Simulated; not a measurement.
Reaction: ClF (SMILES FCl) → F (doublet) + Cl (doublet) (the Cl-F bond breaks)
Each species at its own B3LYP-D3(BJ)/def2-TZVP minimum.

Total energies in hartree. UHF or UKS for unpaired electrons; spin-orbit terms are left out. Correlated methods leave the cores frozen. No relativity.

| species | HF/cc-pV(T+d)Z | CCSD(T)/cc-pV(T+d)Z | HF/cc-pV(Q+d)Z | CCSD(T)/cc-pV(Q+d)Z | CCSDT(Q)/cc-pV(Q+d)Z |
|---|---|---|---|---|---|
| 1: ClF (SMILES FCl) | -558.90189 | -559.38308 | -558.91542 | -559.44007 | -559.44174 |
| 2: F (doublet) | -99.40552 | -99.62036 | -99.41377 | -99.65026 | -99.65054 |
| 3: Cl (doublet) | -459.48556 | -459.67356 | -459.48916 | -459.69449 | -459.69547 |

Question: Work out the bond dissociation energy (enthalpy at 298 K, B3LYP-D3(BJ) rigid-rotor harmonic-oscillator terms) in kJ/mol: take Hartree-Fock from cc-pV(Q+d)Z, extrapolate the CCSD(T) correlation energy as X^-3 (X = 3, 4), and add CCSDT(Q) - CCSD(T) in cc-pV(Q+d)Z. The further terms named in the bracket sum to -0.00045 hartree. 1 hartree = 2625.5 kJ/mol.

Answer: 
Species 1: correlation (64·(-0.52465) - 27·(-0.48119))/37 = -0.55636; step -0.00167; E1 = -558.91542 + (-0.55636) + (-0.00167) = -559.47345
Species 2: correlation (64·(-0.23649) - 27·(-0.21484))/37 = -0.25229; step -0.00028; E2 = -99.41377 + (-0.25229) + (-0.00028) = -99.66634
Species 3: correlation (64·(-0.20533) - 27·(-0.18800))/37 = -0.21798; step -0.00098; E3 = -459.48916 + (-0.21798) + (-0.00098) = -459.70812
-1·E1 +1·E2 +1·E3 -0.00045 = 0.09854 hartree = 258.7 kJ/mol. From measured enthalpies of formation at 298 K: 61.3 kcal/mol (Active Thermochemical Tables 1.112 (ions: stationary electron), as tabulated in the package chemicals). The calculations leave out spin-orbit terms. The composite differs from it by +2.3 kJ/mol; core, relativistic and spin-orbit terms are not in it.
